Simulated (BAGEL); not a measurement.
# C2H4OS (thioacetic acid) at HF/STO-3G (density fitting with cc-pvqz-jkfit)

What is the energy change on altering one bond length of C2H4OS (thioacetic acid) at HF/STO-3G (density fitting with cc-pvqz-jkfit)? 

The results are computed with BAGEL 1.2.2.

2 further runs of the same task are left out: 2 set aside as unsound or not needed.

## Step 1: The molecule

C2H4OS has 8 atoms, charge 0, and is taken as a singlet. SMILES: `CC(=O)S`. The shape is that of a PBE0-D4/def2-TZVP optimisation. This is one conformer, not always the lowest.

Bond lengths: C1–C2 1.502 Å, C2–O3 1.197 Å, C2–S4 1.790 Å, C1–H5 1.089 Å, C1–H6 1.091 Å, C1–H7 1.093 Å, S4–H8 1.343 Å. Angles: C1–C2–O3 124.3°, C1–C2–S4 112.8°, O3–C2–S4 122.9°, C2–C1–H5 109.1°, C2–C1–H6 111.9°, C2–C1–H7 108.4°, C2–S4–H8 94.2°, H5–C1–H6 110.6°, H5–C1–H7 108.7°, H6–C1–H7 108.0°.

## Step 2: The energy at HF/STO-3G (density fitting with cc-pvqz-jkfit)

hf.json

```json
{ "bagel": [

{
  "title": "molecule",
  "basis": "sto-3g",
  "df_basis": "cc-pvqz-jkfit",
  "angstrom": true,
  "geometry": [
    { "atom": "C", "xyz": [    0.009370,    1.055190,   -0.001860 ] },
    { "atom": "C", "xyz": [    0.278630,   -0.411990,   -0.177640 ] },
    { "atom": "O", "xyz": [    1.155120,   -0.860900,   -0.857880 ] },
    { "atom": "S", "xyz": [   -0.880520,   -1.440710,    0.717560 ] },
    { "atom": "H", "xyz": [    0.927940,    1.610960,   -0.185020 ] },
    { "atom": "H", "xyz": [   -0.384160,    1.280630,    0.989940 ] },
    { "atom": "H", "xyz": [   -0.737970,    1.359090,   -0.739990 ] },
    { "atom": "H", "xyz": [   -0.368420,   -2.592290,    0.254890 ] }
  ]
},
{
  "title": "hf"
},
{
  "title": "print",
  "file": "orbitals.molden",
  "orbitals": true
}

]}
```

Command:

```
$ BAGEL_NUM_THREADS=1 BAGEL hf.json > hf.out
```

What it wrote:

```text
* using 1 threads per process

  ===============================================================
  ===============================================================

  *** Geometry ***

  { "atom" : "C", "xyz" : [      0.017707,      1.994020,     -0.003515 ] },
  { "atom" : "C", "xyz" : [      0.526534,     -0.778548,     -0.335691 ] },
  { "atom" : "O", "xyz" : [      2.182860,     -1.626865,     -1.621158 ] },
  { "atom" : "S", "xyz" : [     -1.663942,     -2.722547,      1.355992 ] },
  { "atom" : "H", "xyz" : [      1.753552,      3.044273,     -0.349637 ] },
  { "atom" : "H", "xyz" : [     -0.725957,      2.420040,      1.870715 ] },
  { "atom" : "H", "xyz" : [     -1.394561,      2.568308,     -1.398378 ] },
  { "atom" : "H", "xyz" : [     -0.696213,     -4.898718,      0.481672 ] },

  Number of auxiliary basis functions:      670

  Since a DF basis is specified, we compute 2- and 3-index integrals:
    o Being stored without compression. Storage requirement is 0.004 GB

  Number of basis functions:       28
  Number of electrons      :       40

    * METHOD: MOLECULE                             0.33

  *** RHF ***

  === Nuclear Repulsion ===
   154.2001363182

      * DIIS with orbital gradients will be used.

  === RHF iteration (sto-3g) ===
      0       -543.98096213          0.02524859           0.03
      1       -544.07385922          0.01823729           0.03
      2       -544.13274007          0.00185699           0.03
      3       -544.13480658          0.00076946           0.03
      4       -544.13527939          0.00026107           0.03
      5       -544.13533184          0.00004631           0.03
      6       -544.13533291          0.00001181           0.02
      7       -544.13533299          0.00000338           0.03
      8       -544.13533300          0.00000087           0.03
      9       -544.13533300          0.00000030           0.03
     10       -544.13533300          0.00000015           0.02
     11       -544.13533300          0.00000008           0.03
     12       -544.13533300          0.00000003           0.03
     13       -544.13533300          0.00000001           0.03
    * SCF iteration converged.

    * Permanent dipole moment:
           (    0.294854,    -0.233112,    -0.186809) a.u.

    * METHOD: HF                                   0.46

    * METHOD: PRINT                                0.00

  ===============================================================
```

It took 0.95 s on 1 thread of Arm Neoverse V2, shared host.

## Step 3: The distorted shape, same level

hf.json

```json
{ "bagel": [

{
  "title": "molecule",
  "basis": "sto-3g",
  "df_basis": "cc-pvqz-jkfit",
  "angstrom": "true",
  "geometry": [
    { "atom": "C", "xyz": [      -0.071407,       1.495339,       0.050873 ] },
    { "atom": "C", "xyz": [       0.278630,      -0.411990,      -0.177640 ] },
    { "atom": "O", "xyz": [       1.155120,      -0.860900,      -0.857880 ] },
    { "atom": "S", "xyz": [      -0.880520,      -1.440710,       0.717560 ] },
    { "atom": "H", "xyz": [       0.847163,       2.051109,      -0.132287 ] },
    { "atom": "H", "xyz": [      -0.464937,       1.720779,       1.042673 ] },
    { "atom": "H", "xyz": [      -0.818747,       1.799239,      -0.687257 ] },
    { "atom": "H", "xyz": [      -0.368420,      -2.592290,       0.254890 ] }
  ]
},

{
  "title": "hf"
},

{
  "title": "print",
  "file": "orbitals.molden",
  "orbitals": "true"
}

]}
```

Command:

```
$ BAGEL_NUM_THREADS=1 BAGEL hf.json > hf.out
```

What it wrote:

```text
* using 1 threads per process

  ===============================================================
  ===============================================================

  *** Geometry ***

  { "atom" : "C", "xyz" : [     -0.134940,      2.825781,      0.096136 ] },
  { "atom" : "C", "xyz" : [      0.526534,     -0.778548,     -0.335691 ] },
  { "atom" : "O", "xyz" : [      2.182860,     -1.626865,     -1.621158 ] },
  { "atom" : "S", "xyz" : [     -1.663942,     -2.722547,      1.355992 ] },
  { "atom" : "H", "xyz" : [      1.600906,      3.876034,     -0.249986 ] },
  { "atom" : "H", "xyz" : [     -0.878604,      3.251801,      1.970366 ] },
  { "atom" : "H", "xyz" : [     -1.547208,      3.400069,     -1.298728 ] },
  { "atom" : "H", "xyz" : [     -0.696213,     -4.898718,      0.481672 ] },

  Number of auxiliary basis functions:      670

  Since a DF basis is specified, we compute 2- and 3-index integrals:
    o Being stored without compression. Storage requirement is 0.004 GB

  Number of basis functions:       28
  Number of electrons      :       40

    * METHOD: MOLECULE                             0.33

  *** RHF ***

  === Nuclear Repulsion ===
   145.2249252654

      * DIIS with orbital gradients will be used.

  === RHF iteration (sto-3g) ===
      0       -543.93687013          0.02451214           0.03
      1       -544.00745122          0.01959677           0.03
      2       -544.06953711          0.00201847           0.03
      3       -544.07174277          0.00083738           0.03
      4       -544.07224519          0.00034201           0.02
      5       -544.07232471          0.00008352           0.03
      6       -544.07232825          0.00002045           0.03
      7       -544.07232844          0.00000633           0.03
      8       -544.07232847          0.00000161           0.02
      9       -544.07232847          0.00000072           0.03
     10       -544.07232847          0.00000020           0.03
     11       -544.07232847          0.00000008           0.03
     12       -544.07232847          0.00000003           0.02
     13       -544.07232847          0.00000001           0.03
    * SCF iteration converged.

    * Permanent dipole moment:
           (    0.307155,    -0.076620,    -0.211760) a.u.

    * METHOD: HF                                   0.45

    * METHOD: PRINT                                0.00

  ===============================================================
```

Run time: 0.95 s. Hardware: 1 thread of Arm Neoverse V2, shared host.

## Step 4: What came out

At HF/STO-3G (density fitting with cc-pvqz-jkfit):

| quantity | value |
| --- | --- |
| first shape: total energy | -544.13533 Eh |
| first shape: dipole moment | 1.07 D |
| first shape: HOMO energy | -7.59 eV |
| first shape: LUMO energy | 8.18 eV |
| first shape: HOMO–LUMO gap | 15.77 eV |
| distorted shape: total energy | -544.07233 Eh |
| distorted shape: dipole moment | 0.97 D |
| distorted shape: HOMO energy | -7.59 eV |
| distorted shape: LUMO energy | 8.23 eV |
| distorted shape: HOMO–LUMO gap | 15.82 eV |
| energy change with the C1–C2 bond stretched from 1.502 to 1.953 Å | 1.714 eV |

In words: With the C1–C2 bond stretched from 1.502 to 1.953 Å the energy rises by 1.71 eV (165 kJ/mol). The first shape isn't relaxed at this level, so the change isn't measured from a minimum. The minimal basis adds a large error of its own.
